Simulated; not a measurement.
Consider the isomerisation: `CC#CCC` → `C1C[C@H]2C[C@@H]12`.

Gas-phase electronic energies from the program, PBE0-D4/def2-TZVP geometries. CCSD(T)/CBS adds triple-zeta CCSD(T) − MP2 to the extrapolated MP2 energy (def2 sets, frozen cores). DFT in def2-TZVPP.

`CC#CCC`:

```xyz
13

C    -2.314    1.029    1.045
C    -0.990    0.687    0.558
C     0.109    0.409    0.156
C     1.428    0.046   -0.339
C     1.465   -1.342   -0.972
H    -2.319    1.131    2.133
H    -3.041    0.258    0.778
H    -2.658    1.974    0.619
H     1.755    0.794   -1.069
H     2.146    0.095    0.487
H     1.172   -2.106   -0.249
H     0.777   -1.400   -1.818
H     2.470   -1.574   -1.329
```

`C1C[C@H]2C[C@@H]12`:

Z-matrix (Å, degrees):
```
C
C 1 1.522
C 1 1.553 2 89.4
H 1 1.094 2 115.8 3 -120.1
H 1 1.090 2 113.2 3 113.6
C 2 1.492 1 109.9 3 57.4
C 2 1.522 1 90.6 3 0.0
H 2 1.083 1 125.8 3 -141.4
H 3 1.090 1 111.9 2 114.8
H 3 1.094 1 117.1 2 -118.9
H 6 1.087 2 120.0 1 31.7
H 6 1.084 2 115.4 1 175.3
H 7 1.083 2 128.9 1 -139.4
```

| level | ΔE (kJ/mol) |
| --- | --- |
| B97M-V | 12.8 |
| r2SCAN0-D4 | 4.8 |
| PBE-QIDH | -1.6 |
| LC-ωPBE | -17.2 |
| RPA@PBE/def2-TZVPP | 16.4 |
| CCSD(T)/def2-SVP | 18.7 |
| SCS-MP2/def2-QZVPP | 29.2 |
| HF/CBS(def2) | 56.9 |

(1) What does CCSD(T)/CBS give? (Estimate.)

Largest T1 diagnostic among the species: 0.010.

Results:

(1) The program gave: +24.6 kJ/mol. The listed levels differ from it by -11.8, -19.8, -26.2, -41.8, -8.2, -5.9, 4.6, 32.3 kJ/mol.

From PBE to PBE0 (25 % exact exchange), in def2-TZVPP and without D4, ΔE moves by −12.6 kJ/mol. The D4 term adds −7.1 kJ/mol with B3LYP and −3.4 kJ/mol with PBE0; it sums over pairs of atoms, weighted by their polarisabilities, and B3LYP, whose exchange is more repulsive, gets the larger term.

B3LYP here is the variant with VWN-RPA as its local correlation; programs differ in this.

CCSD(T)/CBS has its own doubt, a few kJ/mol and more with outer-core shells, so smaller differences from it don't rank the levels.

Wall-clock times of runs on species here (13 atoms): LC-wPBE/def2-TZVPP single point (2 runs), 2.1 to 2.7 s each; CCSD(T)/def2-SVP single point (2 runs), 2.6 to 4.6 s each; r2SCAN0-D4/def2-TZVPP single point (2 runs), 2.7 to 7 s each; PBE0-D4/def2-TZVP relaxation (2 runs), 17 to 18 s each; MP2/def2-QZVPP single point (2 runs), 20 to 39 s each; PBE0-D4/def2-TZVP vibrational analysis (2 runs), 95 s to 2.7 min each. They ran on 4 threads of Arm Neoverse V1 or Intel Xeon Platinum 8488C. The hosts were shared, so the times are rough. The program was a development build.
